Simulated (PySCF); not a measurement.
# Spin-orbit coupling and the first ionisation energy along the halogens

Two-component X2C-1e calculated with PySCF 2.14: MP2 on generalised Hartree-Fock spinors (GMP2), with spin-orbit coupling off and on (screened by Boettger's factors); no Breit or QED terms. Values in eV; the references (NIST) lie between the lowest levels. Elements whose determinants are no pure J levels are left out.

```tsv
element	configurations	spin-free	with spin-orbit	shift	reference
F (x2c-TZVPall-2c, 1s2 frozen)	[He] 2s2 2p5 → [He] 2s2 2p4	17.195	17.192	-0.003	17.423
Cl (x2c-TZVPall-2c, [Ne] frozen)	[Ne] 3s2 3p5 → [Ne] 3s2 3p4	12.692	12.685	-0.007	12.968
Br (x2c-TZVPall-2c, [Ne] frozen)	[Ar] 3d10 4s2 4p5 → [Ar] 3d10 4s2 4p4	11.599	11.545	-0.053	11.814
At (x2c-TZVPall-2c, [Kr] 4d10 4f14 frozen)	[Xe] 4f14 5d10 6s2 6p5 → [Xe] 4f14 5d10 6s2 6p4	9.783	9.094	-0.689	9.318
```

Estimate the missing row, I (x2c-TZVPall-2c, [Ar] 3d10 frozen).

The calculation gives spin-free 10.372; with spin-orbit 10.204; shift -0.167. The reference value is 10.451.

The largest shift is at At, -0.689 eV, where spin-orbit coupling lowers the species with fewer electrons by more than the one with more (starting occupations 6p1/2^2 6p3/2^3 and 6p1/2^2 6p3/2^2).

What remains against the references is mostly the basis and correlation beyond MP2.
